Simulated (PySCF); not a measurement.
C5H8O.
SMILES: `C[C@H](C=C)C=O`

Vertical excitations from PySCF (density fitting, frozen core in the response, grid level 2 and gas phase unless stated; continuum runs use non-equilibrium linear response for the excitations) on a GFN2-xTB geometry. Reference run:

```
                   settings    S1, eV (f)  S2, eV (f)  S3, eV (f)  S4, eV (f)  S5, eV (f)  S6, eV (f)  T1, eV (Tamm–Dancoff)  mean α (au)
LDA/IGLO-II, TDA, 1 singlet  3.90 (0.013)           –           –           –           –           –                   3.37         62.4
```

What do these settings give: PBE0/ANO-RCC-VDZP, grid level 4, level shift 0.3 Eh, TDA, 6 singlets?

```tsv
settings	S1, eV (f)	S2, eV (f)	S3, eV (f)	S4, eV (f)	S5, eV (f)	S6, eV (f)	T1, eV (Tamm–Dancoff)	mean α (au)
PBE0/ANO-RCC-VDZP, grid level 4, level shift 0.3 Eh, TDA, 6 singlets	4.29 (0.006)	6.21 (0.055)	6.79 (0.044)	6.80 (0.056)	7.25 (0.007)	7.37 (0.024)	3.61	58.1
```

S1 moves by +0.39 eV; functional and basis change together, so the shift can't be laid on one. States are counted by energy in each run and needn't keep their character from row to row.

ANO-RCC sets were contracted for a scalar-relativistic Hamiltonian, but ran non-relativistically here.

Which orbital pairs make up S1 in each run, and how does it sit against the orbital gap?

```csv
settings,S1 configurations (weight),S1 (eV),orbital gap (eV),S1 − gap (eV)
"LDA/IGLO-II, TDA, 1 singlet",H→L 0.99,3.90,3.59,+0.31
"PBE0/ANO-RCC-VDZP, grid level 4, level shift 0.3 Eh, TDA, 6 singlets","H→L 0.84, H−1→L 0.08",4.29,6.37,-2.08
```

Conformer computed: `[CH2:1]=[CH:2][C@@H:3]([CH3:4])[CH:5]=[O:6]`: C1–C2–C3–C4 132°, C2–C3–C5–O6 -119°.

One conformer stands for the species.

Cost: of two timed runs behind this (inputs of 14 atoms), the shorter took 47 s of wall time and the longer 2.3 min, on one thread (processor not recorded).
